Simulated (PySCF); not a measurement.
PySCF input (CCSD(T)/cc-pVDZ):

```python
from pyscf import gto, scf, mp, cc as ccmod

mol = gto.M(
    atom='''
    N    -0.00000000   -0.00000000   -0.67553048
    O     0.00000000    0.00000000    0.59108917
    ''',
    basis='cc-pvdz',
    charge=-1,
    spin=2,
    symmetry='C2v',
    verbose=4,
)

mf = scf.UHF(mol)
mf.conv_tol = 1e-10
mf.max_cycle = 100
mf.kernel()
mp2 = mp.MP2(mf, frozen=2).run()
cc = ccmod.CCSD(mf, frozen=2)
cc.max_cycle = 100
cc.kernel()
et = cc.ccsd_t()
print(f'E(CCSD(T)) = {cc.e_tot + et:.9f}')
```

Output:

```
PySCF version 2.14.0

[INPUT] verbose = 4
[INPUT] num. atoms = 2
[INPUT] num. electrons = 16
[INPUT] charge = -1
[INPUT] spin (= nelec alpha-beta = 2S) = 2
[INPUT] symmetry C2v subgroup None
[INPUT] Mole.unit = angstrom
[INPUT] Symbol           X                Y                Z      unit          X                Y                Z       unit  Magmom
[INPUT]  1 N      0.000000000000   0.000000000000  -0.675530480000 AA    0.000000000000   0.000000000000  -1.276567595996 Bohr   0.0
[INPUT]  2 O      0.000000000000   0.000000000000   0.591089170000 AA    0.000000000000   0.000000000000   1.116996646496 Bohr   0.0

nuclear repulsion = 23.3960714343252
point group symmetry = Coov, use subgroup C2v
symmetry origin: [0. 0. 0.]
symmetry axis x: [1. 0. 0.]
symmetry axis y: [0. 1. 0.]
symmetry axis z: [0. 0. 1.]
num. orbitals of irrep A1 = 14
num. orbitals of irrep A2 = 2
num. orbitals of irrep B1 = 6
num. orbitals of irrep B2 = 6
number of shells = 10
number of NR pGTOs = 52
number of NR cGTOs = 28
basis = cc-pvdz
ecp = {}

******** <class 'pyscf.scf.uhf_symm.SymAdaptedUHF'> ********
method = SymAdaptedUHF
initial guess = minao
damping factor = 0
level_shift factor = 0
DIIS = <class 'pyscf.scf.diis.CDIIS'>
diis_start_cycle = 1
diis_space = 8
diis_damp = 0
SCF conv_tol = 1e-10
SCF conv_tol_grad = None
SCF max_cycles = 100
direct_scf = True
direct_scf_tol = 1e-13
number electrons alpha = 9  beta = 7
Freeze 0 electrons in irreps []
    16 free electrons in irreps A1 A2 B1 B2
Set gradient conv threshold to 1e-05
init E= -128.9532707625
alpha HOMO (B1) = -0.0781239927867712  LUMO (A1) = 0.373423302920253
beta  HOMO (A1) = -0.471054579667745  LUMO (B2) = -0.0781239927867713

WARN: HOMO -0.0781239927867712 >= LUMO -0.0781239927867713

WARN: alpha-B1 HOMO -0.0781239927867712 > system LUMO -0.0781239927867713

WARN: alpha-B2 HOMO -0.0781239927867713 > system LUMO -0.0781239927867713

WARN: beta-B1 LUMO -0.0781239927867712 < system HOMO -0.0781239927867712

WARN: beta-B2 LUMO -0.0781239927867713 < system HOMO -0.0781239927867712

cycle= 1 E= -129.169291817763  delta_E= -0.216  |g|= 0.345  |ddm|= 1.31
alpha HOMO (B2) = 0.00971435042408453  LUMO (A1) = 0.794518935973972
beta  HOMO (B2) = -0.0959770963192356  LUMO (B1) = 0.529437086741917
  HOMO = 0.00971435042408  LUMO = 0.529437086742  gap/eV = 14.14238
cycle= 2 E= -129.197602481189  delta_E= -0.0283  |g|= 0.237  |ddm|= 0.324
alpha HOMO (B2) = -0.0308188127703379  LUMO (A1) = 0.782326652430283
beta  HOMO (B2) = -0.146255971410375  LUMO (B1) = 0.529316196405156
  HOMO = -0.0308188127703  LUMO = 0.529316196405  gap/eV = 15.24205
cycle= 3 E= -129.218402223337  delta_E= -0.0208  |g|= 0.0474  |ddm|= 0.149
alpha HOMO (B2) = -0.0446732075696005  LUMO (A1) = 0.780507884058533
beta  HOMO (B2) = -0.142329396745827  LUMO (B1) = 0.529863359493433
  HOMO = -0.0446732075696  LUMO = 0.529863359493  gap/eV = 15.63394
cycle= 4 E= -129.220171296954  delta_E= -0.00177  |g|= 0.0141  |ddm|= 0.06
alpha HOMO (B2) = -0.0436054759559313  LUMO (A1) = 0.783877943992219
beta  HOMO (B2) = -0.137231685505876  LUMO (B1) = 0.536561761847008
  HOMO = -0.0436054759559  LUMO = 0.536561761847  gap/eV = 15.78715
cycle= 5 E= -129.220417982984  delta_E= -0.000247  |g|= 0.00472  |ddm|= 0.0254
alpha HOMO (B1) = -0.0451559239398462  LUMO (A1) = 0.782862781394098
beta  HOMO (B1) = -0.137788209305149  LUMO (B2) = 0.535780736050605
  HOMO = -0.0451559239398  LUMO = 0.535780736051  gap/eV = 15.80809
cycle= 6 E= -129.220445958942  delta_E= -2.8e-05  |g|= 0.00202  |ddm|= 0.00885
alpha HOMO (B2) = -0.0447205991429446  LUMO (A1) = 0.783209511864875
beta  HOMO (B1) = -0.137465313630557  LUMO (B1) = 0.536221119751252
  HOMO = -0.0447205991429  LUMO = 0.536221119751  gap/eV = 15.80823
cycle= 7 E= -129.220452324246  delta_E= -6.37e-06  |g|= 0.00117  |ddm|= 0.00349
alpha HOMO (B1) = -0.0446216064886695  LUMO (A1) = 0.783299995143823
beta  HOMO (B1) = -0.137810077314612  LUMO (B1) = 0.536207557035302
  HOMO = -0.0446216064887  LUMO = 0.536207557035  gap/eV = 15.80517
cycle= 8 E= -129.220455644885  delta_E= -3.32e-06  |g|= 0.000273  |ddm|= 0.0038
alpha HOMO (B1) = -0.0445572421444798  LUMO (A1) = 0.783336705017209
beta  HOMO (B1) = -0.137834458297436  LUMO (B2) = 0.536214901417202
  HOMO = -0.0445572421445  LUMO = 0.536214901417  gap/eV = 15.80361
cycle= 9 E= -129.220455802417  delta_E= -1.58e-07  |g|= 6.08e-05  |ddm|= 0.000911
alpha HOMO (B1) = -0.0445533176323949  LUMO (A1) = 0.783337376630613
beta  HOMO (B2) = -0.137839485721368  LUMO (B1) = 0.53621854325774
  HOMO = -0.0445533176324  LUMO = 0.536218543258  gap/eV = 15.80361
cycle= 10 E= -129.220455806922  delta_E= -4.5e-09  |g|= 2.14e-05  |ddm|= 0.000112
alpha HOMO (B1) = -0.0445549635640529  LUMO (A1) = 0.783335803501803
beta  HOMO (B1) = -0.137839761927513  LUMO (B2) = 0.536217650899259
  HOMO = -0.0445549635641  LUMO = 0.536217650899  gap/eV = 15.80363
cycle= 11 E= -129.220455807601  delta_E= -6.79e-10  |g|= 6.2e-06  |ddm|= 5.02e-05
alpha HOMO (B2) = -0.0445550493427586  LUMO (A1) = 0.783336327975055
beta  HOMO (B2) = -0.137839419187723  LUMO (B1) = 0.536217880002071
  HOMO = -0.0445550493428  LUMO = 0.536217880002  gap/eV = 15.80364
cycle= 12 E= -129.220455807663  delta_E= -6.18e-11  |g|= 1.46e-06  |ddm|= 1.82e-05
alpha HOMO (B1) = -0.0445551116416193  LUMO (A1) = 0.783336385902858
beta  HOMO (B1) = -0.13783945726081  LUMO (B2) = 0.536217791551078
  HOMO = -0.0445551116416  LUMO = 0.536217791551  gap/eV = 15.80364
Extra cycle  E= -129.220455807665  delta_E= -2.02e-12  |g|= 8.03e-07  |ddm|= 2.05e-06
converged SCF energy = -129.220455807665  <S^2> = 2.0255484  2S+1 = 3.0169842

******** <class 'pyscf.mp.ump2.UMP2'> ********
nocc = (np.int64(7), np.int64(5)), nmo = (26, 26)
frozen orbitals 2
E(UMP2) = -129.525945730724  E_corr = -0.305489923058453
E(SCS-UMP2) = -129.509792020616  E_corr = -0.289336212951125
E_corr(same-spin) = -0.0891365708296371
E_corr(oppo-spin) = -0.216353352228816

******** <class 'pyscf.cc.uccsd.UCCSD'> ********
CC2 = 0
CCSD nocc = (np.int64(7), np.int64(5)), nmo = (26, 26)
frozen orbitals 2
max_cycle = 100
direct = 0
conv_tol = 1e-07
conv_tol_normt = 1e-06
diis_space = 6
diis_start_cycle = 0
diis_start_energy_diff = 1e+09
Init t2, MP2 energy = -0.305489922714608
Init E_corr(UCCSD) = -0.305489922715044
cycle = 1  E_corr(UCCSD) = -0.305870926224145  dE = -0.000381003509  norm(t1,t2) = 0.08027
cycle = 2  E_corr(UCCSD) = -0.315466136823776  dE = -0.0095952106  norm(t1,t2) = 0.0241287
cycle = 3  E_corr(UCCSD) = -0.316021258706685  dE = -0.000555121883  norm(t1,t2) = 0.0174144
cycle = 4  E_corr(UCCSD) = -0.318338615105228  dE = -0.0023173564  norm(t1,t2) = 0.00952128
cycle = 5  E_corr(UCCSD) = -0.318186857470587  dE = 0.000151757635  norm(t1,t2) = 0.00239739
cycle = 6  E_corr(UCCSD) = -0.318094488118572  dE = 9.2369352e-05  norm(t1,t2) = 0.000535123
cycle = 7  E_corr(UCCSD) = -0.318116934692436  dE = -2.24465739e-05  norm(t1,t2) = 0.000160216
cycle = 8  E_corr(UCCSD) = -0.318114082382464  dE = 2.85230997e-06  norm(t1,t2) = 3.30774e-05
cycle = 9  E_corr(UCCSD) = -0.318113017168805  dE = 1.06521366e-06  norm(t1,t2) = 1.2752e-05
cycle = 10  E_corr(UCCSD) = -0.318112983413922  dE = 3.37548831e-08  norm(t1,t2) = 2.35865e-06
cycle = 11  E_corr(UCCSD) = -0.318113059795342  dE = -7.63814196e-08  norm(t1,t2) = 7.14061e-07
UCCSD converged
E(UCCSD) = -129.5385688674604  E_corr = -0.3181130597953416
UCCSD(T) correction = -0.00809860306898834
E(CCSD(T)) = -129.546667471
```
